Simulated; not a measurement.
## Relaxing curium (dhcp)

Computed with DFT, LDA (PW92), plane waves (420 eV) with PAW, scalar-relativistic. The PAW files were generated under PBE, with cores re-solved for the functional.

k-point mesh 10×10×3, Fermi-Dirac smearing 0.05 eV, starting moments 7.00 ×2, -7.00 ×2 μB. The volume is held at 100.0 % of the element's usual volume; shape and atoms relax.

Starting structure:

```yaml
crystal:
  lattice:
    - [3.4877456949, 0.0, 0.0]
    - [-1.7438728475, 3.0204763737, 0.0]
    - [0.0, 0.0, 11.3909774396]
  atoms:
    - { symbol: Cm, position: [0.0, 0.0, 0.0], spin: 7.0 }
    - { symbol: Cm, position: [0.0, 0.0, 0.5], spin: 7.0 }
    - { symbol: Cm, position: [0.3333333333, 0.6666666667, 0.25], spin: -7.0 }
    - { symbol: Cm, position: [0.6666666667, 0.3333333333, 0.75], spin: -7.0 }
hamiltonian:
  xc: lda
  pseudopotentials:
    kind: paw
    paw:
      Cm: "pseudopotentials/Cm.paw"
basis:
  ecutwfc: 420
  fft_grid_basis: typed
kpoints:
  mp_grid: { grid: [10, 10, 3], shift: [0, 0, 0] }
magnetization:
  spin_polarized: true
scf:
  occupations: { method: fermi_dirac, width: 0.05 }
relax:
  max_steps: 60
  f_tol: 0.01
  cell: { fix: [volume] }
```

Question: What cell and pressure does it end with?

Answer: P6_3/mmc (spin ignored) with a = 3.530 Å, c = 11.117 Å (c/a = 3.149), at -5.9 GPa.

Question: How much energy does the relaxation gain?

Answer: 5.1 meV per atom.

Path of the relaxation (the plane waves are chosen anew near the end, which can shift the energy a little):

```
step  E − E(final) (meV/atom)  V (Å³/atom)  P (GPa)  max force (eV/Å)
   0                     5.15       30.000    -5.81             0.000
   1                     0.15       30.000    -5.90             0.000
   2                    -0.02       30.000    -5.91             0.000
   3                     0.00       30.000    -5.91             0.000
```

Question: Which magnetic state does it end in?

Answer: ferrimagnetic, largest moment 6.84 μB in the atomic sphere; moments 6.84 ×2, -6.81 ×2 μB.

Open f shells have many self-consistent states, so the state found may not be the lowest.

The run behind this (4 atoms in its input) took 26 s of wall time on 4 threads (processor not recorded). The program was a development build.
